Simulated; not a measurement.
Reactions of C4H10O2, SMILES `COCCOC`.

Gas-phase electronic energies from the program, PBE0-D4/def2-TZVP geometries. CCSD(T)/CBS adds triple-zeta CCSD(T) − MP2 to the extrapolated MP2 energy (def2 sets, frozen cores). This one scheme is used for every species. Each species was taken in one conformer, which may not be the lowest.

(1) Order these by ΔE at CCSD(T)/CBS, lowest first. (An estimate is asked.)
A. `COCCOC` + HCl → `COCCCl` + CH₃OH
B. `COCCOC` + H₂O → `COCO` + `COC`
C. `COCCOC` + H₂ → `COC` + `COC`
D. `COCCOC` + `C=C=C` → `C=C=CC` + `COCCO`

Largest T1 diagnostic: 0.012, for `C=C=C`.

Answers

(1) D (-59.8 kJ/mol), C (-41.8 kJ/mol), A (-9.6 kJ/mol), B (+27.7 kJ/mol).

Wall times of runs on species here: PBE0-D4/def2-TZVP vibrational analysis (8 runs), 0.15 s to 2.2 min each. They ran on 2 to 4 threads of various AMD EPYC, Arm Neoverse and Intel Xeon processors (where recorded), plus one NVIDIA H100 GPU for one of the runs. Some shared hosts and GPUs; development build.
